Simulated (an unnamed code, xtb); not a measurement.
System: C2H3N, net charge 0, triplet state. 
Structure (B3LYP-D3(BJ)/def2-TZVP (unnamed code) minimum search):
```xyz
6

C     -1.0970     0.0222    -0.0766
C      0.3344     0.0865    -0.4288
N      1.2778    -0.0941     0.4201
H     -1.5995    -0.7709    -0.6346
H     -1.1801    -0.1995     1.0004
H     -1.5893     0.9769    -0.2741
```
Charge 0, spin multiplicity 3.

Harmonic wavenumbers from GFN2-xTB (xtb, at its own minimum), cm⁻¹: 176, 449, 844, 902, 924, 1278, 1374, 1415, 1830, 2917, 2994, 3011.

Question: Give the harmonic wavenumbers at B3LYP-D3(BJ)/def2-TZVP (unnamed code, finite differences of forces, unscaled).

Answer: 236, 422, 912, 925, 1000, 1349, 1412, 1433, 1667, 2941, 3061, 3100 cm⁻¹. Zero-point energy 26.4 kcal/mol.

Question: From these and the geometry, give the ideal-gas thermochemistry at 298.15 K and 1 atm (rigid rotor, harmonic oscillator).

Answer: Point group Cs, rotational symmetry number 1. Rotational constants 75.2, 10.6, 9.872 GHz. S(trans) 37.06, S(rot) 21.24, S(vib) 3.13, S(elec, spin only) 2.18, S 63.6 cal/(mol K). H(298) - H(0) 2.97 kcal/mol; G - E(el) 10.4 kcal/mol.
